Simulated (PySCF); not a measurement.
PySCF input:

```python
from pyscf import gto, scf, dft

mol = gto.M(
    atom='''
    O    -0.00000000   -0.00000000   -0.60212663
    O     0.00000000    0.00000000    0.60212663
    ''',
    basis='def2-tzvpd',
    charge=0,
    spin=2,
    symmetry='D2h',
    verbose=4,
)

mf = dft.UKS(mol, xc='bp86').density_fit(auxbasis='def2-universal-jkfit')
mf.grids.level = 3
mf.conv_tol = 1e-9
mf.max_cycle = 100
mf.max_memory = 1500
mf.kernel()
if not mf.converged:
    mf = mf.newton()
    mf.kernel(mf.make_rdm1())
mf.analyze()
```

Problem. Predict the final energy.

Solution. -150.39964 Eh (BP86/def2-TZVPD).
